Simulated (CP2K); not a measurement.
# [C2H2FO2]+ (SMILES [O+]#COCF) at PM6

What is the energy difference between two shapes of [C2H2FO2]+ at PM6? 

Program for the calculation: CP2K 2026.2.

### 1 Starting point

[C2H2FO2]+: 7 atoms, total charge +1, spin state singlet. SMILES: `[O+]#COCF`. Geometry: relaxed at GFN2-xTB. This is one conformer, not always the lowest.

Bond lengths: O1–C2 1.119 Å, C2–O3 1.182 Å, O3–C4 1.515 Å, C4–F5 1.301 Å, C4–H6 1.102 Å, C4–H7 1.102 Å. Angles: O1–C2–O3 175.0°, C2–O3–C4 142.6°, O3–C4–F5 104.4°, O3–C4–H6 107.2°, O3–C4–H7 107.2°, F5–C4–H6 110.9°, F5–C4–H7 110.9°, H6–C4–H7 115.4°.

### 2 The energy at PM6

Contents of qs.inp:

```
&GLOBAL
    PROJECT qs
    RUN_TYPE ENERGY
    PRINT_LEVEL MEDIUM
&END GLOBAL
&FORCE_EVAL
    METHOD Quickstep
    &DFT
        CHARGE 1
        ! Quickstep
        &QS
            METHOD PM6
            EPS_DEFAULT 1.0E-10
            &SE
                &COULOMB
                    CUTOFF [angstrom] 50
                    RC_RANGE [angstrom] 0
                &END COULOMB
                &EXCHANGE
                    CUTOFF [angstrom] 50
                    RC_RANGE [angstrom] 0
                &END EXCHANGE
            &END SE
        &END QS
        ! isolated system
        &POISSON
            PERIODIC NONE
            POISSON_SOLVER ANALYTIC
        &END POISSON
        ! self-consistent field
        &SCF
            SCF_GUESS ATOMIC
            EPS_SCF 1.0E-06
            MAX_SCF 30
            &OT
                MINIMIZER CG
                PRECONDITIONER FULL_ALL
            &END OT
            &OUTER_SCF
                EPS_SCF 1.0E-06
                MAX_SCF 8
            &END OUTER_SCF
        &END SCF
        &PRINT
            &MOMENTS
                PERIODIC F
                REFERENCE COM
                MAX_MOMENT 1
            &END MOMENTS
            &MO_CUBES
                NLUMO 1
                NHOMO -1
                WRITE_CUBE F
            &END MO_CUBES
            &HIRSHFELD OFF
            &END HIRSHFELD
        &END PRINT
    &END DFT
    ! atoms, cell and kinds
    &SUBSYS
        &CELL
            ABC 18.6 19.5 18.6
            PERIODIC NONE
        &END CELL
        &COORD
            O      1.234180    -2.018290     1.312860
            C      0.880540    -1.159650     0.687610
            O      0.603500    -0.245480    -0.008600
            C     -0.538090     0.673210    -0.392440
            F     -0.017860     1.490550    -1.260730
            H     -0.845100     1.211270     0.519240
            H     -1.317170     0.048380    -0.857950
        &END COORD
        &TOPOLOGY
            &CENTER_COORDINATES
            &END CENTER_COORDINATES
        &END TOPOLOGY
    &END SUBSYS
&END FORCE_EVAL
```

Command:

```
OMP_NUM_THREADS=1 cp2k.psmp -i qs.inp > qs.out 2>&1
```

The log of the run:

```text
CP2K| version string:                                       CP2K version 2026.2
[...]
 GLOBAL| Method name                                                        CP2K
[...]
 GLOBAL| Run type                                                         ENERGY
[...]
                             - Atoms:                                          7
[...]
                             - Spherical basis functions:                     22
[...]
 Number of electrons:                                                         28
[...]
     1 OT CG       0.15E+00    0.0     0.36091441       -43.0618585344 -4.31E+01
[...]
     6 OT CG       0.41E+00    0.0     0.00000040       -48.3748051396 -1.94E-10
  *** SCF run converged in     6 steps ***
  Core-core repulsion energy [eV]:                           2063.33202836832606
  Core Hamiltonian energy [eV]:                             -2150.04073119790064
  Two-electron integral energy [eV]:                        -2459.27337761868876
  Electronic energy [eV]:                                   -3379.67742000724502
  Total energy [eV]:                                        -1316.34539163891850
  Atomic reference energy [eV]:                              1320.63338395653341
  Heat of formation [kcal/mol]:                                98.88345977769067
[...]
 SE_DIPOLE| Moment [Debye]          1.89742550       1.35030542      -1.80132457
 SE_DIPOLE| Derivative [a.u.]       0.00000000       0.00000000       0.00000000
 *** WARNING in qs_scf_post_se.F:140 :: Printing of MO cube files not ***
 *** implemented for Semi-Empirical method.                           ***
 ENERGY| Total FORCE_EVAL ( QS ) energy [hartree]            -48.374805139568785
[...]
```

It took 1.9 s on 1 thread of AMD EPYC 7R43 (Zen 3), shared host; peak memory 0.18 GiB.

### 3 The distorted shape, same level

Contents of qs.inp:

```
&GLOBAL
  PROJECT_NAME qs
  RUN_TYPE ENERGY
  PRINT_LEVEL MEDIUM
&END GLOBAL
&FORCE_EVAL
  METHOD QS
  &DFT
    CHARGE 1
    MULTIPLICITY 1
    &QS
      METHOD PM6
      EPS_DEFAULT 1.0E-10
      &SE
        &COULOMB
          CUTOFF [angstrom] 50
          RC_RANGE [angstrom] 0
        &END COULOMB
        &EXCHANGE
          CUTOFF [angstrom] 50
          RC_RANGE [angstrom] 0
        &END EXCHANGE
      &END SE
    &END QS
    &POISSON
      PERIODIC NONE
      POISSON_SOLVER ANALYTIC
    &END POISSON
    &SCF
      SCF_GUESS ATOMIC
      EPS_SCF 1.0E-06
      MAX_SCF 30
      &OT ON
        MINIMIZER CG
        PRECONDITIONER FULL_ALL
      &END OT
      &OUTER_SCF
        EPS_SCF 1.0E-06
        MAX_SCF 8
      &END OUTER_SCF
    &END SCF
    ! extra output
    &PRINT
      &MOMENTS
        PERIODIC F
        REFERENCE COM
        MAX_MOMENT 1
      &END MOMENTS
      &MO_CUBES
        NLUMO 1
        NHOMO -1
        WRITE_CUBE F
      &END MO_CUBES
      &HIRSHFELD OFF
      &END HIRSHFELD
    &END PRINT
  &END DFT
  ! structure
  &SUBSYS
    ! vacuum box
    &CELL
      ABC [angstrom] 18.9 19.5 18.4
      PERIODIC NONE
    &END CELL
    &COORD
      O      1.384824    -1.904990     1.209360
      C      0.977693    -1.238788     0.735009
      O      0.673364    -0.279627    -0.057461
      C     -0.615981     0.737845    -0.490100
      F     -0.075063     1.549955    -1.181451
      H     -0.809747     1.271828     0.543267
      H     -1.468767    -0.037262    -0.911057
    &END COORD
    &TOPOLOGY
      &CENTER_COORDINATES
      &END CENTER_COORDINATES
    &END TOPOLOGY
  &END SUBSYS
&END FORCE_EVAL
```

Command:

```
OMP_NUM_THREADS=1 cp2k.psmp -i qs.inp -o qs.out
```

The log of the run:

```text
CP2K| version string:                                       CP2K version 2026.2
[...]
 GLOBAL| Method name                                                        CP2K
[...]
 GLOBAL| Run type                                                         ENERGY
[...]
                             - Atoms:                                          7
[...]
                             - Spherical basis functions:                     22
[...]
 Number of electrons:                                                         28
[...]
     1 OT CG       0.15E+00    0.0     0.41041726       -42.7361765302 -4.27E+01
[...]
     6 OT CG       0.37E+00    0.0     0.00000042       -48.1922739450 -1.62E-10
  *** SCF run converged in     6 steps ***
  Core-core repulsion energy [eV]:                           2066.31709630353953
  Core Hamiltonian energy [eV]:                             -2159.92351739610831
  Two-electron integral energy [eV]:                        -2435.54408829029035
  Electronic energy [eV]:                                   -3377.69556154125348
  Total energy [eV]:                                        -1311.37846523771395
  Atomic reference energy [eV]:                              1320.63338395653341
  Heat of formation [kcal/mol]:                               213.42351270517739
[...]
 SE_DIPOLE| Moment [Debye]          2.38594106       1.78450080      -2.07112519
 SE_DIPOLE| Derivative [a.u.]       0.00000000       0.00000000       0.00000000
 *** WARNING in qs_scf_post_se.F:140 :: Printing of MO cube files not ***
 *** implemented for Semi-Empirical method.                           ***
 ENERGY| Total FORCE_EVAL ( QS ) energy [hartree]            -48.192273945000089
[...]
```

Run time: 1.8 s. Hardware: 1 thread of AMD EPYC 7R43 (Zen 3), shared host; peak memory 0.18 GiB.

### 4 Summary of results

At PM6:

```
                              quantity           value
             first shape: total energy    -48.37481 Eh
        first shape: heat of formation   98.9 kcal/mol
         distorted shape: total energy    -48.19227 Eh
    distorted shape: heat of formation  213.4 kcal/mol
energy change with the atoms displaced        4.967 eV
```

What this shows: With the atoms displaced the energy rises by 4.97 eV (479 kJ/mol). The first shape isn't relaxed at this level, so the change isn't measured from a minimum.
